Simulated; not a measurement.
Spin states of BH ([BH]). Each multiplicity (1, 3) was relaxed separately from this start (or a copy with other small noise):

```xyz
2

B      0.6093    -0.0088     0.0007
H     -0.6093     0.0088    -0.0007
```

Charge 0. Energies are electronic, without zero-point terms. Runs at multiplicity 5 are not shown (unconverged, doubtful or too high), so this orders the listed states alone. The multiplicity alone is fixed; the spatial state is the one that the search reached.

Results with r2SCANh/def2-TZVP (unrestricted):

```csv
state,ΔE (kcal/mol),<S²>,point group,bonding,Hessian
broken-symmetry M_S = 0 state,0.0,0.39,C∞v,same bonds,minimum
triplet,17.3,2.00,C∞v,same bonds,minimum
```

- broken-symmetry M_S = 0 state: Bond lengths (Å): B1–H2 1.227.
- triplet: Distances (Å): B1–H2 1.192.

broken-symmetry M_S = 0 state: With <S²> = 0.39, this M_S = 0 solution mixes singlet and triplet and is not a pure singlet.
